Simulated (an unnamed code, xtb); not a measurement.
Breaking the Si1–H2 bond in SiH2 (SMILES [SiH2]) (multiplicity 1 held, fragments rigid). Energies count from the point at 1.523 Å.
Geometry at that point (charge 0, multiplicity 1):
```json
[
 {"atom": "Si", "x (Å)": "0.0142", "y (Å)": "-0.0009", "z (Å)": "0.1321"},
 {"atom": "H", "x (Å)": "-0.1123", "y (Å)": "-1.0850", "z (Å)": "-0.9304"},
 {"atom": "H", "x (Å)": "-0.0862", "y (Å)": "1.0971", "z (Å)": "-0.9190"}
]
```

Restricted levels (R-, RO-) in cc, def2 and unpolarised 6-31G sets keep to the state of the molecule at rest. Active spaces are followed from a long bond inwards. Levels need not reach the same state.

Frozen-core correlation.

The values were computed with the unnamed code (Gaussian orbitals); xtb for the GFN methods. Each number belongs to the level named beside it. The GFN methods have no spin term and hold the electronic entropy of 300 K.

Question: One of these levels gives 340.5 kJ/mol for the energy at R = 4.874 Å. Which one is it?
A) R-r2SCAN/cc-pV(T+d)Z
B) GFN2-xTB
C) R-CCSD(T)/cc-pV(T+d)Z
D) CASSCF(2,2)/cc-pV(T+d)Z

Answer: B, GFN2-xTB. The others give 457.6 (R-r2SCAN/cc-pV(T+d)Z), 264.1 (R-CCSD(T)/cc-pV(T+d)Z), 291.4 (CASSCF(2,2)/cc-pV(T+d)Z). At so long a bond CCSD(T) on a closed-shell reference breaks down and falls too low, so its 264.1 kJ/mol is a failure of the method and not the bond's true energy.

Doubts at one or more of the structures used: a restricted determinant that unrestricted orbitals would lower (R-r2SCAN/cc-pV(T+d)Z, R-CCSD(T)/cc-pV(T+d)Z); other coupled-cluster roots lie near (R-CCSD(T)/cc-pV(T+d)Z); T1 above 0.05 (R-CCSD(T)/cc-pV(T+d)Z).

The unnamed code is a quantum-chemistry and plane-wave program.
